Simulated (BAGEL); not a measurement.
# HF/def2-SVP (density fitting with cc-pvqz-jkfit) run of C2H4OS (thioacetic acid)

What is the vertical ionisation energy of C2H4OS (thioacetic acid) at HF/def2-SVP (density fitting with cc-pvqz-jkfit)? 

The calculation is run with BAGEL 1.2.2.

2 further runs of the same task are left out: 2 set aside as unsound or not needed.

## (1) The molecule

The species is C2H4OS (8 atoms), meant as a singlet with charge 0. As SMILES, `CC(=O)S`. The coordinates come from a PBE0-D4/def2-TZVP relaxation. This is one conformer, not always the lowest.

Bond lengths: C1–C2 1.502 Å, C2–O3 1.197 Å, C2–S4 1.790 Å, C1–H5 1.089 Å, C1–H6 1.091 Å, C1–H7 1.093 Å, S4–H8 1.343 Å. Angles: C1–C2–O3 124.3°, C1–C2–S4 112.8°, O3–C2–S4 122.9°, C2–C1–H5 109.1°, C2–C1–H6 111.9°, C2–C1–H7 108.4°, C2–S4–H8 94.2°, H5–C1–H6 110.6°, H5–C1–H7 108.7°, H6–C1–H7 108.0°.

## (2) The energy at HF/def2-SVP (density fitting with cc-pvqz-jkfit)

Input file input.json:

```json
{ "bagel": [

{
  "title": "molecule",
  "basis": "svp",
  "df_basis": "cc-pvqz-jkfit",
  "angstrom": "true",
  "geometry": [
    { "atom": "C", "xyz": [    0.009370,    1.055190,   -0.001860 ] },
    { "atom": "C", "xyz": [    0.278630,   -0.411990,   -0.177640 ] },
    { "atom": "O", "xyz": [    1.155120,   -0.860900,   -0.857880 ] },
    { "atom": "S", "xyz": [   -0.880520,   -1.440710,    0.717560 ] },
    { "atom": "H", "xyz": [    0.927940,    1.610960,   -0.185020 ] },
    { "atom": "H", "xyz": [   -0.384160,    1.280630,    0.989940 ] },
    { "atom": "H", "xyz": [   -0.737970,    1.359090,   -0.739990 ] },
    { "atom": "H", "xyz": [   -0.368420,   -2.592290,    0.254890 ] }
  ]
},
{ "title": "hf" },
{ "title": "print", "file": "orbitals.molden", "orbitals": "true" }

]}
```

Command:

```bash
BAGEL_NUM_THREADS=1 BAGEL input.json > input.out
```

Log:

```text
* using 1 threads per process

  ===============================================================
  ===============================================================

  *** Geometry ***

  { "atom" : "C", "xyz" : [      0.017707,      1.994020,     -0.003515 ] },
  { "atom" : "C", "xyz" : [      0.526534,     -0.778548,     -0.335691 ] },
  { "atom" : "O", "xyz" : [      2.182860,     -1.626865,     -1.621158 ] },
  { "atom" : "S", "xyz" : [     -1.663942,     -2.722547,      1.355992 ] },
  { "atom" : "H", "xyz" : [      1.753552,      3.044273,     -0.349637 ] },
  { "atom" : "H", "xyz" : [     -0.725957,      2.420040,      1.870715 ] },
  { "atom" : "H", "xyz" : [     -1.394561,      2.568308,     -1.398378 ] },
  { "atom" : "H", "xyz" : [     -0.696213,     -4.898718,      0.481672 ] },

  Number of auxiliary basis functions:      670

  Since a DF basis is specified, we compute 2- and 3-index integrals:
    o Being stored without compression. Storage requirement is 0.034 GB

  Number of basis functions:       80
  Number of electrons      :       40

    * METHOD: MOLECULE                             0.39

  *** RHF ***

  === Nuclear Repulsion ===
   154.2001363182

      * DIIS with orbital gradients will be used.

  === RHF iteration (svp) ===
      0       -550.01506708          0.01824369           0.09
      1       -550.12420550          0.01409067           0.09
      2       -550.21289771          0.00229107           0.09
      3       -550.21644229          0.00088412           0.09
      4       -550.21705428          0.00022637           0.09
      5       -550.21716221          0.00010194           0.08
      6       -550.21718089          0.00004472           0.09
      7       -550.21718379          0.00001021           0.09
      8       -550.21718392          0.00000262           0.09
      9       -550.21718392          0.00000078           0.08
     10       -550.21718392          0.00000026           0.08
     11       -550.21718392          0.00000011           0.09
     12       -550.21718392          0.00000005           0.09
     13       -550.21718392          0.00000003           0.09
     14       -550.21718392          0.00000001           0.09
    * SCF iteration converged.

    * Permanent dipole moment:
           (    0.515989,    -0.467070,    -0.339327) a.u.

    * METHOD: HF                                   1.49

    * METHOD: PRINT                                0.01

  ===============================================================
```

Run time: 2.1 s. Hardware: 1 thread of Arm Neoverse V2, shared host.

## (3) The doublet cation at the same level

Input file input.json:

```json
{ "bagel" : [

{
  "title" : "molecule",
  "basis" : "svp",
  "df_basis" : "cc-pvqz-jkfit",
  "angstrom" : true,
  "geometry" : [
    { "atom" : "C", "xyz" : [    0.009370,    1.055190,   -0.001860 ] },
    { "atom" : "C", "xyz" : [    0.278630,   -0.411990,   -0.177640 ] },
    { "atom" : "O", "xyz" : [    1.155120,   -0.860900,   -0.857880 ] },
    { "atom" : "S", "xyz" : [   -0.880520,   -1.440710,    0.717560 ] },
    { "atom" : "H", "xyz" : [    0.927940,    1.610960,   -0.185020 ] },
    { "atom" : "H", "xyz" : [   -0.384160,    1.280630,    0.989940 ] },
    { "atom" : "H", "xyz" : [   -0.737970,    1.359090,   -0.739990 ] },
    { "atom" : "H", "xyz" : [   -0.368420,   -2.592290,    0.254890 ] }
  ]
},
{
  "title" : "uhf",
  "charge" : 1,
  "nopen" : 1
},
{
  "title" : "print",
  "file" : "orbitals.molden",
  "orbitals" : true
}

]}
```

Command:

```bash
BAGEL_NUM_THREADS=1 BAGEL input.json > input.out
```

Log:

```text
* using 1 threads per process

  ===============================================================
  ===============================================================

  *** Geometry ***

  { "atom" : "C", "xyz" : [      0.017707,      1.994020,     -0.003515 ] },
  { "atom" : "C", "xyz" : [      0.526534,     -0.778548,     -0.335691 ] },
  { "atom" : "O", "xyz" : [      2.182860,     -1.626865,     -1.621158 ] },
  { "atom" : "S", "xyz" : [     -1.663942,     -2.722547,      1.355992 ] },
  { "atom" : "H", "xyz" : [      1.753552,      3.044273,     -0.349637 ] },
  { "atom" : "H", "xyz" : [     -0.725957,      2.420040,      1.870715 ] },
  { "atom" : "H", "xyz" : [     -1.394561,      2.568308,     -1.398378 ] },
  { "atom" : "H", "xyz" : [     -0.696213,     -4.898718,      0.481672 ] },

  Number of auxiliary basis functions:      670

  Since a DF basis is specified, we compute 2- and 3-index integrals:
    o Being stored without compression. Storage requirement is 0.034 GB

  Number of basis functions:       80
  Number of electrons      :       40

    * METHOD: MOLECULE                             0.39

  *** Open-shell HF ***

  === Nuclear Repulsion ===
   154.2001363182

      * DIIS with orbital gradients will be used.

  === UHF iteration (svp) ===
      0       -549.60365679          0.04132682           0.18
      1       -549.71079293          0.03727001           0.18
      2       -549.76009496          0.03121952           0.17
      3       -549.87111270          0.00214958           0.17
      4       -549.87288783          0.00090850           0.17
      5       -549.87364923          0.00042087           0.18
      6       -549.87422837          0.00027441           0.16
      7       -549.87483875          0.00022624           0.18
      8       -549.87562220          0.00019203           0.17
      9       -549.87680279          0.00017809           0.17
     10       -549.87756484          0.00014534           0.17
     11       -549.87765487          0.00008230           0.17
     12       -549.87765225          0.00002237           0.17
     13       -549.87766764          0.00000895           0.18
     14       -549.87766861          0.00000593           0.17
     15       -549.87766953          0.00000403           0.17
     16       -549.87766964          0.00000341           0.17
     17       -549.87766969          0.00000299           0.17
     18       -549.87766975          0.00000241           0.17
     19       -549.87766979          0.00000141           0.17
     20       -549.87766981          0.00000092           0.17
     21       -549.87766983          0.00000071           0.17
     22       -549.87766985          0.00000043           0.17
     23       -549.87766985          0.00000021           0.16
     24       -549.87766985          0.00000014           0.17
     25       -549.87766985          0.00000013           0.16
     26       -549.87766985          0.00000010           0.17
     27       -549.87766985          0.00000008           0.16
     28       -549.87766985          0.00000007           0.17
     29       -549.87766985          0.00000006           0.17
     30       -549.87766985          0.00000004           0.17
     31       -549.87766985          0.00000003           0.16
     32       -549.87766985          0.00000002           0.17
     33       -549.87766985          0.00000001           0.16
     34       -549.87766985          0.00000001           0.17
    * SCF iteration converged.

    * S^2 (UHF) is 0.9350

    * Permanent dipole moment:
           (    1.030357,     0.562064,    -0.735845) a.u.

    * METHOD: UHF                                  6.13

    * METHOD: PRINT                                0.01

  ===============================================================
```

Wall time 6.9 s (1 thread of Arm Neoverse V2, shared host).

## (4) Results

Level: HF/def2-SVP (density fitting with cc-pvqz-jkfit).

| quantity | value |
| --- | --- |
| singlet C2H4OS: total energy | -550.21718 Eh |
| singlet C2H4OS: dipole moment | 1.97 D |
| singlet C2H4OS: HOMO energy | -10.66 eV |
| singlet C2H4OS: LUMO energy | 3.89 eV |
| singlet C2H4OS: HOMO–LUMO gap | 14.56 eV |
| doublet cation: total energy | -549.87767 Eh |
| doublet cation: ⟨S²⟩ | 0.935 |
| vertical ionisation energy (to the doublet cation) | 9.239 eV |

In words: Removing an electron at fixed nuclei costs 9.24 eV (891 kJ/mol). The negative HOMO energy of the first species, 10.66 eV, lies 1.43 eV above that difference. ⟨S²⟩ (doublet cation) is 0.94 where a pure doublet has 0.75: the reference is spin-contaminated.
